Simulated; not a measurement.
## Nudged elastic band run: C₂H₃O

Input:

```yaml
crystal:
  periodic: [false, false, false]
  atoms:
    - { symbol: C, position_ang: [-0.820103, -0.367005, -0.26803] }
    - { symbol: C, position_ang: [0.349255, 0.361587, 0.278254] }
    - { symbol: O, position_ang: [0.15734, -1.096192, 0.429254] }
    - { symbol: H, position_ang: [-1.071499, -0.580444, -1.315542] }
    - { symbol: H, position_ang: [1.18812, 0.660454, -0.360303] }
    - { symbol: H, position_ang: [0.238888, 0.9577, 1.190067] }
magnetization:
  spin_polarized: true
  initial_magnetization: 1
basis:
  gaussian: { orbitals: STO-3G }
hamiltonian:
  xc: { name: BHLYP }
  dispersion: d4
neb:
  order_check: false
  images: 5
  f_tol: 0.03
  max_iterations: 60
  final_atoms:
    - { symbol: C, position_ang: [-0.17314514, -0.04691855, -0.55843956] }
    - { symbol: C, position_ang: [0.54939218, -0.24637129, 0.71952274] }
    - { symbol: O, position_ang: [-0.84787266, -0.39154686, 0.7110414] }
    - { symbol: H, position_ang: [-0.15509104, -0.83250068, -1.32113547] }
    - { symbol: H, position_ang: [-0.3867823, 0.95550238, -0.94615337] }
    - { symbol: H, position_ang: [1.05549996, 0.49793499, 1.34886426] }
  initial_path:
    images:
      - { positions_ang: [[-0.820103, -0.367005, -0.26803], [0.349255, 0.361587, 0.278254], [0.15734, -1.096192, 0.429254], [-1.071499, -0.580444, -1.315542], [1.18812, 0.660454, -0.360303], [0.238888, 0.9577, 1.190067]] }
      - { positions_ang: [[-0.73607011, -0.29502731, -0.28575809], [0.42172165, 0.27613119, 0.34585908], [0.01505418, -1.08030218, 0.46929184], [-0.89922171, -0.58708078, -1.30993797], [0.91888428, 0.69313183, -0.47642062], [0.32163273, 0.92924725, 1.21066577]] }
      - { positions_ang: [[-0.65203723, -0.22304963, -0.30348618], [0.49418829, 0.19067539, 0.41346416], [-0.12723165, -1.06441236, 0.50932968], [-0.72694443, -0.59371756, -1.30433395], [0.64964855, 0.72580967, -0.59253824], [0.40437746, 0.90079449, 1.23126453]] }
      - { positions_ang: [[-0.56800434, -0.15107194, -0.32121427], [0.56665494, 0.10521958, 0.48106924], [-0.26951747, -1.04852255, 0.54936751], [-0.55466714, -0.60035434, -1.29872992], [0.38041283, 0.7584875, -0.70865586], [0.48712219, 0.87234174, 1.2518633]] }
      - { positions_ang: [[-0.43638461, -0.11635414, -0.40028937], [0.56090068, -0.01197738, 0.56055374], [-0.46230253, -0.82953065, 0.60325881], [-0.42147511, -0.67773645, -1.30619844], [0.12468112, 0.82415913, -0.7878217], [0.67658145, 0.74753949, 1.28419695]] }
      - { positions_ang: [[-0.30476487, -0.08163634, -0.47936446], [0.55514643, -0.12917433, 0.64003824], [-0.6550876, -0.61053875, 0.6571501], [-0.28828307, -0.75511857, -1.31366695], [-0.13105059, 0.88983076, -0.86698754], [0.8660407, 0.62273724, 1.31653061]] }
      - { positions_ang: [[-0.17314514, -0.04691855, -0.55843956], [0.54939218, -0.24637129, 0.71952274], [-0.84787266, -0.39154686, 0.7110414], [-0.15509104, -0.83250068, -1.32113547], [-0.3867823, 0.95550238, -0.94615337], [1.05549996, 0.49793499, 1.34886426]] }
```

Command:

```bash
$ dft run input.yaml --threads 1 --pin off --max-ram 2048MiB --backend cpu --events-out ev --progress --plain --runs-dir out
```

Output, in part (warnings, iteration lines, the closing report on the highest movable image, with atoms numbered from 0):

```
NEB end point (image 0): max|allowed force component| = 1.665e-2 eV/Å (the criterion of neb.relax_end_points is 1.000e-2)
NEB end point (image 6): max|allowed force component| = 1.226e-2 eV/Å (the criterion of neb.relax_end_points is 1.000e-2)
NEB iter   1: max|band force component| = 2.031e1 eV/Å  barrier→ = 7.4387 eV  barrier← = 7.4387 eV  Δτ_max = 0.1935 Å  (201 SCF iters)
NEB iter   2: max|band force component| = 5.013e0 eV/Å  barrier→ = 5.6728 eV  barrier← = 5.6728 eV  Δτ_max = 0.0645 Å  (191 SCF iters)
NEB iter   3: max|band force component| = 2.949e0 eV/Å  barrier→ = 5.0882 eV  barrier← = 5.0882 eV  Δτ_max = 0.0676 Å  (164 SCF iters)
NEB iter   4: max|band force component| = 1.148e0 eV/Å  barrier→ = 4.8042 eV  barrier← = 4.8042 eV  Δτ_max = 0.0651 Å  (175 SCF iters)
NEB iter   5: max|band force component| = 9.258e-1 eV/Å  barrier→ = 4.6955 eV  barrier← = 4.6955 eV  Δτ_max = 0.1931 Å  (185 SCF iters)
NEB iter   6: max|band force component| = 1.327e0 eV/Å  barrier→ = 4.3159 eV  barrier← = 4.3159 eV  Δτ_max = 0.0988 Å  (222 SCF iters)
NEB iter   7: max|band force component| = 2.565e0 eV/Å  barrier→ = 4.1776 eV  barrier← = 4.1776 eV  Δτ_max = 0.0501 Å  (180 SCF iters)
NEB iter   8: max|band force component| = 2.193e0 eV/Å  barrier→ = 3.9535 eV  barrier← = 3.9534 eV  Δτ_max = 0.0498 Å  (183 SCF iters)
NEB iter   9: max|band force component| = 6.046e-1 eV/Å  barrier→ = 3.8681 eV  barrier← = 3.8681 eV  Δτ_max = 0.1016 Å  (187 SCF iters)
NEB iter  10: max|band force component| = 1.059e0 eV/Å  barrier→ = 3.9241 eV  barrier← = 3.9241 eV  Δτ_max = 0.0496 Å  (178 SCF iters)
NEB iter  11: max|band force component| = 5.874e-1 eV/Å  barrier→ = 4.0106 eV  barrier← = 4.0106 eV  Δτ_max = 0.0498 Å  (166 SCF iters)
NEB iter  12: max|band force component| = 8.426e-1 eV/Å  barrier→ = 4.0835 eV  barrier← = 4.0835 eV  CI = image 4  Δτ_max = 0.0501 Å  (179 SCF iters)
NEB iter  13: max|band force component| = 7.056e-1 eV/Å  barrier→ = 4.1509 eV  barrier← = 4.1509 eV  CI = image 4  Δτ_max = 0.0501 Å  (174 SCF iters)
NEB iter  14: max|band force component| = 6.024e-1 eV/Å  barrier→ = 4.1533 eV  barrier← = 4.1533 eV  CI = image 4  Δτ_max = 0.0501 Å  (171 SCF iters)
NEB iter  15: max|band force component| = 5.825e-1 eV/Å  barrier→ = 4.1451 eV  barrier← = 4.1451 eV  CI = image 4  Δτ_max = 0.0500 Å  (169 SCF iters)
NEB iter  16: max|band force component| = 6.734e-1 eV/Å  barrier→ = 4.1433 eV  barrier← = 4.1433 eV  CI = image 4  Δτ_max = 0.0509 Å  (163 SCF iters)
NEB iter  17: max|band force component| = 7.013e-1 eV/Å  barrier→ = 4.1432 eV  barrier← = 4.1432 eV  CI = image 4  Δτ_max = 0.0986 Å  (156 SCF iters)
NEB iter  18: max|band force component| = 1.370e0 eV/Å  barrier→ = 4.1433 eV  barrier← = 4.1432 eV  CI = image 4  Δτ_max = 0.1027 Å  (164 SCF iters)
NEB iter  19: max|band force component| = 6.945e-1 eV/Å  barrier→ = 4.1432 eV  barrier← = 4.1432 eV  CI = image 4  Δτ_max = 0.1864 Å  (155 SCF iters)
NEB iter  20: max|band force component| = 9.564e-1 eV/Å  barrier→ = 4.1432 eV  barrier← = 4.1432 eV  CI = image 4  Δτ_max = 0.0984 Å  (172 SCF iters)
NEB iter  21: max|band force component| = 6.390e-1 eV/Å  barrier→ = 4.1432 eV  barrier← = 4.1432 eV  CI = image 4  Δτ_max = 0.0993 Å  (174 SCF iters)
NEB iter  22: max|band force component| = 5.400e-1 eV/Å  barrier→ = 4.1432 eV  barrier← = 4.1432 eV  CI = image 4  Δτ_max = 0.0994 Å  (150 SCF iters)
NEB iter  23: max|band force component| = 4.152e-1 eV/Å  barrier→ = 4.1432 eV  barrier← = 4.1432 eV  CI = image 4  Δτ_max = 0.1003 Å  (157 SCF iters)
NEB iter  24: max|band force component| = 1.540e0 eV/Å  barrier→ = 4.1432 eV  barrier← = 4.1432 eV  CI = image 4  Δτ_max = 0.0499 Å  (146 SCF iters)
NEB iter  25: max|band force component| = 5.318e-1 eV/Å  barrier→ = 4.1432 eV  barrier← = 4.1432 eV  CI = image 4  Δτ_max = 0.0995 Å  (137 SCF iters)
NEB iter  26: max|band force component| = 3.723e-1 eV/Å  barrier→ = 4.1432 eV  barrier← = 4.1432 eV  CI = image 4  Δτ_max = 0.0996 Å  (137 SCF iters)
NEB iter  27: max|band force component| = 2.971e-1 eV/Å  barrier→ = 4.1432 eV  barrier← = 4.1432 eV  CI = image 4  Δτ_max = 0.0997 Å  (137 SCF iters)
NEB iter  28: max|band force component| = 2.607e-1 eV/Å  barrier→ = 4.1432 eV  barrier← = 4.1432 eV  CI = image 4  Δτ_max = 0.0317 Å  (132 SCF iters)
NEB iter  29: max|band force component| = 9.462e-2 eV/Å  barrier→ = 4.1432 eV  barrier← = 4.1432 eV  CI = image 4  Δτ_max = 0.0044 Å  (132 SCF iters)
NEB iter  30: max|band force component| = 7.425e-1 eV/Å  barrier→ = 4.1432 eV  barrier← = 4.1432 eV  CI = image 4  Δτ_max = 0.0123 Å  (319 SCF iters)
NEB iter  31: max|band force component| = 4.711e-1 eV/Å  barrier→ = 4.1432 eV  barrier← = 4.1432 eV  CI = image 4  Δτ_max = 0.0141 Å  (153 SCF iters)
NEB iter  32: max|band force component| = 1.296e-1 eV/Å  barrier→ = 4.1432 eV  barrier← = 4.1432 eV  CI = image 4  Δτ_max = 0.0020 Å  (155 SCF iters)
NEB iter  33: max|band force component| = 6.032e-2 eV/Å  barrier→ = 4.1432 eV  barrier← = 4.1432 eV  CI = image 4  Δτ_max = 0.0016 Å  (137 SCF iters)
NEB iter  34: max|band force component| = 9.101e-3 eV/Å  barrier→ = 4.1432 eV  barrier← = 4.1432 eV  CI = image 4  Δτ_max = 0.0000 Å  (372 SCF iters)
Total energy: -4106.12723943 eV, -150.8973928160 hartree
Atom 0 at    -0.800044    -0.108124    -0.697534 Å, force    -0.000007    -0.000014    -0.000002 eV/Å
Atom 1 at     0.594872     0.040370     0.534788 Å, force     0.000005     0.000002     0.000010 eV/Å
Atom 2 at    -0.511448    -0.742931     0.662731 Å, force    -0.000006     0.000005    -0.000007 eV/Å
Atom 3 at    -0.240723    -0.810414    -1.388597 Å, force     0.000000     0.000005     0.000003 eV/Å
Atom 4 at     0.160864     0.786359    -0.484935 Å, force     0.000003     0.000004     0.000007 eV/Å
Atom 5 at     0.838481     0.770839     1.327247 Å, force     0.000005    -0.000003    -0.000012 eV/Å
Dipole moment:     0.332376     0.115314     0.044191 e Å
```

It converged. The profile has 2 maxima (images 1, 4) with wells between them (image 2): this band takes more than one step, which may be the mechanism or a detour left from its start path. Neighbouring images differ by up to 2.5 eV, so the band resolves the path poorly. A vibrational analysis at the climbing image gives one clearly imaginary mode, 1129i cm⁻¹: a first-order saddle point. Limits of this set-up: minimal basis.

Final band (atoms are numbered from 1 in the order of the input):

| image | path coordinate (Å) | energy (kcal/mol) | C2–H5 (Å) | C1–H5 (Å) |
| --- | --- | --- | --- | --- |
| 0 | 0.00 | 0.0 | 1.10 | 2.26 |
| 1 | 0.76 | 53.1 | 1.09 | 2.23 |
| 2 | 1.51 | 48.5 | 1.10 | 2.60 |
| 3 | 2.27 | 62.4 | 1.10 | 2.20 |
| 4 | 3.03 | 95.5 | 1.34 | 1.33 |
| 5 | 3.66 | 38.3 | 1.82 | 1.08 |
| 6 | 4.29 | 0.0 | 2.26 | 1.10 |

Run time: 2.2 min on 1 thread of Arm Neoverse V2, with other jobs on the host, peak memory 0.091 GiB.
